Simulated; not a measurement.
1T (CdI2-type) ZrTe2, treated with PBEsol-D3(BJ) (PAW).

Run with plane-wave cutoff 520 eV, 18×18×8 k mesh (along the axes of the cell as run), Fermi–Dirac smearing 0.05 eV, scalar-relativistic PAW data made under PBE.

Response to compression and expansion:

Shape and atoms are relaxed at each volume.

```csv
V (Å³/atom),P (GPa),c (Å),a (Å)
25.298,2.15,6.333,3.720
25.825,1.00,6.366,3.749
26.352,0.00,6.401,3.776
26.879,-0.86,6.440,3.802
27.406,-1.60,6.484,3.827
```

Note: the relaxation could not lower the start's symmetry, so the cell can be a saddle point above a distorted one; the bulk modulus comes from volumes at which shape and atoms were relaxed.
